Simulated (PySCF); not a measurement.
**n-vinylformamide (C3H5NO): NMR shifts, electronic excitations and K edges in gas and solvents**

Aim: compute the NMR shifts, electronic excitations and K edges of n-vinylformamide (C3H5NO) (`C=CNC=O`), and see what a dielectric continuum does where one was used.

Computed with PySCF 2.14.0, with density-fitted response routines of our own, on a single molecule, in the gas phase or a continuum. Atoms are numbered from 0 throughout.

### 1 The starting structure

10 atoms, charge 0, multiplicity 1; geometry from: GFN2-xTB.

Bonds of the start (Å): C0–C1 1.32, C1–N2 1.39, N2–C3 1.36, C3–O4 1.20, C0–H5 1.08, C0–H6 1.07, C1–H7 1.08, N2–H8 1.01, C3–H9 1.11.

### 2 Relaxing the molecule at PBE0-D3(BJ)/def2-SVP

What the job is given:

```
{"job": {"xc": "PBE0", "basis": "def2-SVP", "d3": "d3bj", "grid": 1, "kind": "geom"}, "charge": 0, "multiplicity": 1}
C     -1.788037     0.177438    -0.289022
C     -0.603041     0.197060     0.299365
N      0.574176    -0.197204    -0.323695
C      1.784491    -0.174487     0.289745
O      1.986832     0.180472     1.420871
H     -1.914826    -0.151184    -1.307257
H     -2.671454     0.491818     0.232844
H     -0.451576     0.521535     1.318089
H      0.503798    -0.513030    -1.280606
H      2.588520    -0.527761    -0.382861
```

The log of the run:

```text
step   0  E = -246.83110575  max force = 0.011581
step   1  E = -246.83219004  max force = 0.002235
step   2  E = -246.83218209  max force = 0.001976
step   3  E = -246.83220039  max force = 0.001073
step   4  E = -246.83220592  max force = 0.000271
optimisation converged
```

It took 23 s on 1 thread, shared host.

Along the way:

```csv
step,energy from step 0 (eV),largest force component (eV/Å)
0,0.0000,0.5955
1,-0.0295,0.1149
2,-0.0293,0.1016
3,-0.0298,0.0552
4,-0.0299,0.0139
```

Distances of close pairs at the start and the end, largest changes first:

```
 bond  before (Å)  after (Å)  change (Å)
C0–H6       1.073      1.090      +0.017
C0–H5       1.077      1.094      +0.016
C1–H7       1.080      1.093      +0.013
C0–C1       1.323      1.336      +0.013
N2–C3       1.357      1.369      +0.012
C3–H9       1.106      1.116      +0.009
N2–H8       1.010      1.013      +0.003
C3–O4       1.203      1.205      +0.003
```

The end geometry stands in the next job.

```
                         at the end point                 value
  point group (found at 0.08 Å tolerance)                    Cs
rotational constants (GHz, main isotopes)  19.997, 2.969, 2.585
                        dipole moment (D)                  3.31
```

### 3 Nuclear shieldings: PBE0/pcSseg-1 in acetone

What the job is given:

```
{"job": {"kind": "nmr", "xc": "PBE0", "basis": "pcSseg-1", "solvent": "acetone", "pop": true}, "charge": 0, "multiplicity": 1}
C     -1.677899     0.288375    -0.225861
C     -0.474173     0.297386     0.354026
N      0.706412    -0.097136    -0.260312
C      1.922904    -0.080378     0.367612
O      2.109087     0.270262     1.505641
H     -1.827768    -0.041347    -1.258033
H     -2.554099     0.617680     0.332770
H     -0.317115     0.624436     1.384872
H      0.673104    -0.415171    -1.221676
H      2.740216    -0.434345    -0.304222
```

With the program's defaults for keys left out, this is: GIAO PBE0/pcSseg-1 NMR shielding, non-relativistic, IEF-PCM acetone.

The log of the run:

```text
coarse grid: 8512 points
cycle   1  E = -246.8333465412  dE =  7.617e-01  |g| = 7.931e-01  |ddm| = 2.763e+00
cycle   2  E = -246.4982093454  dE =  3.351e-01  |g| = 1.534e+00  |ddm| = 1.672e+00
cycle   3  E = -246.9524625077  dE = -4.543e-01  |g| = 1.314e-01  |ddm| = 1.212e+00
cycle   4  E = -246.9557021204  dE = -3.240e-03  |g| = 5.872e-02  |ddm| = 1.235e-01
cycle   5  E = -246.9564028568  dE = -7.007e-04  |g| = 1.340e-02  |ddm| = 3.969e-02
cycle   6  E = -246.9564428992  dE = -4.004e-05  |g| = 2.581e-03  |ddm| = 9.678e-03
cycle   7  E = -246.9564441507  dE = -1.252e-06  |g| = 6.631e-04  |ddm| = 1.816e-03
final grid: 82688 points
cycle   8  E = -246.9939633905  dE = -9.220e-06  |g| = 1.055e-02  |ddm| = 1.725e-02
cycle   9  E = -246.9939159854  dE =  4.741e-05  |g| = 1.920e-02  |ddm| = 1.876e-02
cycle  10  E = -246.9939851906  dE = -6.921e-05  |g| = 1.489e-03  |ddm| = 1.255e-02
cycle  11  E = -246.9939856943  dE = -5.037e-07  |g| = 1.769e-04  |ddm| = 1.084e-03
cycle  12  E = -246.9939856995  dE = -5.224e-09  |g| = 1.168e-04  |ddm| = 2.204e-04
cycle  13  E = -246.9939857028  dE = -3.262e-09  |g| = 2.355e-05  |ddm| = 9.022e-05
cycle  14  E = -246.9939857029  dE = -1.210e-10  |g| = 7.199e-06  |ddm| = 1.940e-05
converged SCF energy = -246.9939857029

GIAO shielding tensors (ppm)
atom      isotropic    diamagn.    paramagn.     s11        s22        s33       span
  0 C       86.823     254.796    -167.973     -9.644    104.419    165.694    175.339
  1 C       50.545     254.031    -203.487    -70.294     62.472    159.456    229.750
  2 N       92.386     328.792    -236.405    -32.506    146.587    163.077    195.583
  3 C       22.767     244.015    -221.248    -69.887     44.366     93.823    163.711
  4 O      -65.916     402.044    -467.960   -365.886   -190.644    358.781    724.666
  5 H       26.371      30.646      -4.275     24.329     24.713     30.070      5.742
  6 H       26.528      29.085      -2.556     24.833     24.930     29.823      4.990
  7 H       24.057      31.552      -7.496     20.988     23.006     28.176      7.188
  8 H       24.382      33.801      -9.419     21.267     25.927     25.951      4.684
  9 H       23.273      25.779      -2.506     19.332     23.796     26.691      7.359
```

Wall time 13 s (1 thread, shared host).

The references, computed at this level on geometries of the same kind, shield at (ppm): ¹H TMS 31.24, ¹³C TMS 185.4, ¹⁵N NH3 268.4, ¹⁷O H2O 342.8. Their shielding less the atom's gives the shift. The references are single molecules in the same continuum, so shifts against H2O, NH3, PH3, H3PO4 or CFCl3 are not on the usual liquid scales and can be off by tens of ppm.

| atoms | environment | σ (ppm) | δ (ppm) |
| --- | --- | --- | --- |
| C3 | amide carbonyl carbon | 22.8 | 162.7 |
| C1 | alkene carbon bearing nitrogen | 50.5 | 134.9 |
| C0 | β carbon of an enol-ether or enamine type C=C | 86.8 | 98.6 |
| H9 | hydrogen on an amide carbonyl carbon | 23.27 | 7.97 |
| H7 | hydrogen on an alkene carbon bearing nitrogen | 24.06 | 7.18 |
| H8 | hydrogen on an amide-type nitrogen | 24.38 | 6.86 |
| H5 | hydrogen on a β carbon of an enol-ether or enamine type C=C | 26.37 | 4.87 |
| H6 | hydrogen on a β carbon of an enol-ether or enamine type C=C | 26.53 | 4.71 |
| N2 | amide-type nitrogen | 92.4 | 176.0 |
| O4 | amide-type carbonyl oxygen | -65.9 | 408.7 |

Charges from the same density, by scheme (e):

```csv
atoms,Mulliken,IAO,Hirshfeld,ESP fit
C0,-0.24,-0.38,-0.14,-0.73
C1,-0.01,-0.04,0.00,0.16
N2,-0.44,-0.30,-0.08,-0.42
C3,0.40,0.31,0.14,0.47
O4,-0.48,-0.52,-0.32,-0.57
```

Mayer bond orders: C0–C1 1.91, C1–N2 1.01, N2–C3 1.18, C3–O4 1.87.

### 4 Shielding tensors: PBE0/pcSseg-1 in chloroform

Settings changed since step 3:

```diff
@@ -1,2 +1,2 @@
-{"job": {"kind": "nmr", "xc": "PBE0", "basis": "pcSseg-1", "solvent": "acetone", "pop": true}, "charge": 0, "multiplicity": 1}
+{"job": {"kind": "nmr", "xc": "PBE0", "basis": "pcSseg-1", "solvent": "chloroform", "pop": false}, "charge": 0, "multiplicity": 1}
 C     -1.677899     0.288375    -0.225861
```

With the program's defaults for keys left out, this is: GIAO PBE0/pcSseg-1 NMR shielding, non-relativistic, IEF-PCM chloroform.

The log of the run:

```text
coarse grid: 8512 points
cycle   1  E = -246.8264141624  dE =  7.685e-01  |g| = 8.002e-01  |ddm| = 2.763e+00
cycle   2  E = -246.4549552834  dE =  3.715e-01  |g| = 1.593e+00  |ddm| = 1.766e+00
cycle   3  E = -246.9489258452  dE = -4.940e-01  |g| = 1.356e-01  |ddm| = 1.295e+00
cycle   4  E = -246.9523539254  dE = -3.428e-03  |g| = 6.262e-02  |ddm| = 1.305e-01
cycle   5  E = -246.9531593041  dE = -8.054e-04  |g| = 1.404e-02  |ddm| = 4.299e-02
cycle   6  E = -246.9532036226  dE = -4.432e-05  |g| = 2.856e-03  |ddm| = 1.048e-02
cycle   7  E = -246.9532051617  dE = -1.539e-06  |g| = 7.376e-04  |ddm| = 2.094e-03
final grid: 82688 points
cycle   8  E = -246.9907404155  dE = -8.219e-06  |g| = 1.079e-02  |ddm| = 1.729e-02
cycle   9  E = -246.9906867662  dE =  5.365e-05  |g| = 2.010e-02  |ddm| = 1.960e-02
cycle  10  E = -246.9907632402  dE = -7.647e-05  |g| = 1.526e-03  |ddm| = 1.330e-02
cycle  11  E = -246.9907637700  dE = -5.299e-07  |g| = 1.586e-04  |ddm| = 1.113e-03
cycle  12  E = -246.9907637741  dE = -4.047e-09  |g| = 1.097e-04  |ddm| = 2.102e-04
cycle  13  E = -246.9907637770  dE = -2.895e-09  |g| = 2.335e-05  |ddm| = 8.921e-05
cycle  14  E = -246.9907637771  dE = -1.166e-10  |g| = 8.149e-06  |ddm| = 1.964e-05
converged SCF energy = -246.9907637771

GIAO shielding tensors (ppm)
atom      isotropic    diamagn.    paramagn.     s11        s22        s33       span
  0 C       87.217     254.818    -167.600     -9.139    105.704    165.086    174.225
  1 C       50.314     253.878    -203.565    -70.652     62.230    159.362    230.014
  2 N       93.320     328.881    -235.560    -29.668    144.224    165.405    195.072
  3 C       23.941     244.066    -220.125    -70.871     49.601     93.094    163.965
  4 O      -77.174     401.523    -478.697   -383.688   -203.401    355.567    739.255
  5 H       26.475      30.773      -4.298     24.396     24.853     30.175      5.780
  6 H       26.568      29.103      -2.535     24.843     24.979     29.883      5.040
  7 H       24.030      31.480      -7.451     20.943     23.023     28.123      7.181
  8 H       24.682      34.072      -9.391     21.645     26.088     26.312      4.668
  9 H       23.321      25.855      -2.534     19.411     23.769     26.782      7.371
```

Run time: 10 s. Hardware: 1 thread, shared host.

This run: δ C3 161.2, C1 134.9, C0 97.9, N2 174.5, H9 7.93, H7 7.22 ppm.

### 5 TDDFT and polarisability: CAM-B3LYP/def2-SVPD

Settings changed since step 4:

```diff
@@ -1,2 +1,2 @@
-{"job": {"kind": "nmr", "xc": "PBE0", "basis": "pcSseg-1", "solvent": "chloroform", "pop": false}, "charge": 0, "multiplicity": 1}
+{"job": {"kind": "uv", "xc": "CAM-B3LYP", "basis": "def2-SVPD", "dynamic": true, "nstates": 6, "ntriplets": 0}, "charge": 0, "multiplicity": 1}
 C     -1.677899     0.288375    -0.225861
```

Method: TDDFT CAM-B3LYP/def2-SVPD, vertical, gas phase, core orbitals frozen in the response.

The log of the run:

```text
coarse grid: 8512 points
cycle   1  E = -246.8112836943  dE =  8.362e-01  |g| = 8.358e-01  |ddm| = 5.129e+00
cycle   2  E = -246.5003821339  dE =  3.109e-01  |g| = 1.549e+00  |ddm| = 2.609e+00
cycle   3  E = -246.9609906059  dE = -4.606e-01  |g| = 8.465e-02  |ddm| = 1.757e+00
cycle   4  E = -246.9620872477  dE = -1.097e-03  |g| = 5.699e-02  |ddm| = 1.528e-01
cycle   5  E = -246.9627955827  dE = -7.083e-04  |g| = 7.089e-03  |ddm| = 6.774e-02
cycle   6  E = -246.9628108550  dE = -1.527e-05  |g| = 2.921e-03  |ddm| = 1.764e-02
cycle   7  E = -246.9628135023  dE = -2.647e-06  |g| = 9.155e-04  |ddm| = 6.912e-03
final grid: 82688 points
cycle   8  E = -247.0105901678  dE = -2.035e-05  |g| = 3.517e-03  |ddm| = 5.610e-02
cycle   9  E = -247.0105884330  dE =  1.735e-06  |g| = 4.837e-03  |ddm| = 9.324e-03
cycle  10  E = -247.0105931170  dE = -4.684e-06  |g| = 7.000e-04  |ddm| = 4.481e-03
cycle  11  E = -247.0105932169  dE = -9.982e-08  |g| = 1.751e-04  |ddm| = 8.084e-04
cycle  12  E = -247.0105932236  dE = -6.776e-09  |g| = 8.022e-05  |ddm| = 3.712e-04
cycle  13  E = -247.0105932251  dE = -1.466e-09  |g| = 1.511e-05  |ddm| = 1.114e-04
cycle  14  E = -247.0105932252  dE = -7.822e-11  |g| = 8.479e-06  |ddm| = 4.164e-05
converged SCF energy = -247.0105932252

Static polarisability (au): isotropic 53.035, principal 33.005 47.708 78.394

Singlet excitations
state   eV       nm        f      main configurations
  1   5.4289    228.4   0.00120   H-1->L 0.82, H-1->L+4 0.16
  2   5.9784    207.4   0.52993   H->L 0.96
  3   6.1979    200.0   0.00188   H->L+1 0.94
  4   7.0005    177.1   0.03927   H->L+2 0.82, H->L+3 0.15
  5   7.4858    165.6   0.01807   H->L+4 0.63, H-1->L+1 0.30
  6   7.5118    165.1   0.00005   H->L+3 0.77, H->L+2 0.13
```

Wall time 21 s (1 thread, shared host).

The orbitals next to the gap, with their largest atomic shares:

| orbital | eV | atoms |
| --- | --- | --- |
| HOMO−3 | -12.40 | C0 29 %, C1 21 %, H5 15 % |
| HOMO−2 | -11.30 | O4 34 %, N2 20 %, C1 19 % |
| HOMO−1 | -9.45 | O4 68 %, C3 14 %, H9 8 % |
| HOMO | -8.24 | C0 32 %, N2 24 %, C1 20 % |
| LUMO | 0.46 | C3 24 %, C0 20 %, C1 16 % |
| LUMO+1 | 1.06 | H8 29 %, C3 21 %, H9 12 % |
| LUMO+2 | 1.81 | C0 32 %, H6 16 %, H5 10 % |

With each of the 6 states as a Gaussian band of 0.4 eV half-width at 1/e, the curve within the window shown has maxima at 208 nm (ε 22,000), 176 nm (ε 1,800) L/(mol cm). Beyond the last state computed it falls off for lack of states. The curve at chosen wavelengths:

| nm | ε (L/mol/cm) |
| --- | --- |
| 159 | 404 |
| 163 | 801 |
| 167 | 1206 |
| 171 | 1573 |
| 175 | 1795 |
| 179 | 1734 |
| 183 | 1600 |
| 186 | 1878 |
| 190 | 3539 |
| 194 | 7278 |
| 198 | 12702 |
| 202 | 18075 |
| 206 | 21215 |
| 210 | 20933 |
| 214 | 17691 |
| 218 | 13027 |
| 222 | 8491 |
| 226 | 4971 |
| 230 | 2650 |
| 233 | 1568 |
| 237 | 735 |
| 241 | 326 |
| 245 | 140 |
| 249 | 59 |
| 253 | 25 |
| 257 | 11 |

Further results of this job:

```
           property  computed
  dipole moment (D)      3.56
polarisability (Å³)      7.86
 HOMO–LUMO gap (eV)      8.70
      −ε(HOMO) (eV)      8.24
C6 with itself (au)      1066
```

[end of part 1 of 2]
